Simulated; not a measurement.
Input file for the program: R-PBE0/def2-TZVPPD on H2O (SMILES O) with ghost functions. Files ending in .json are basis or fitting sets from the Basis Set Exchange.

Input:
```yaml
crystal:
  periodic: [false, false, false]
  atoms:
    - {symbol: O, position_ang: [0.09649005, -0.38124144, 0.07613971]}
    - {symbol: H, position_ang: [0.78542324, -0.95395377, -0.27665189]}
    - {symbol: H, position_ang: [0.56608962, 0.32634946, 0.53390192]}
basis:
  gaussian:
    orbitals: def2-TZVPPD.json
    ghost_atoms:
      - {symbol: Si, position_ang: [-0.44985290, -0.94146581, 3.20650872]}
      - {symbol: Cl, position_ang: [0.93344213, 0.61430628, 3.12635062]}
      - {symbol: H, position_ang: [-0.71248953, -1.18489845, 4.63989567]}
      - {symbol: H, position_ang: [0.15207057, -2.13748881, 2.59347543]}
      - {symbol: H, position_ang: [-1.68010388, -0.51844864, 2.52033430]}
hamiltonian:
  xc: {name: PBE0}
scf: {lower_state_search: off}
```

Program output:

```
WARN dft: RAYON_NUM_THREADS=2 ignored (pool sized by the plan → 2); use --threads N
Functional definition: PBE0
these checks for a lower state are left out or cut short: stability, starts, cluster_reference, orbital_swaps, neighbouring_geometries, increment
integrals: 0.14 GiB planned
1083 factors; their error is unknown
mean field: 1.07 GiB planned
mean field evaluation 1: about -2074.4793 eV, gradient 5.0e1 eV
mean field evaluation 2: about -2067.1887 eV, gradient 8.1e1 eV
mean field evaluation 4: about -2078.4896 eV, gradient 2.8e-1 eV
mean field evaluation 8: about -2078.4952 eV, gradient 2.1e-1 eV
mean field -2078.49523105 eV, -76.3832908863 hartree, gradient 5.1e-6 eV, S^2 0.000000; 0 other end points of the search recorded, 0 dependent functions left out
reference -2078.49525990 eV, -76.3832919467 hartree; 5, 5 occupied and 219, 219 virtual orbitals, 1083 factors
Total energy: -2078.49525990 eV, -76.3832919467 hartree
Checks for a lower state left out: stability, starts, cluster_reference, orbital_swaps, neighbouring_geometries, increment
```

The run converged.

Cost: very roughly 1.0 core-seconds.
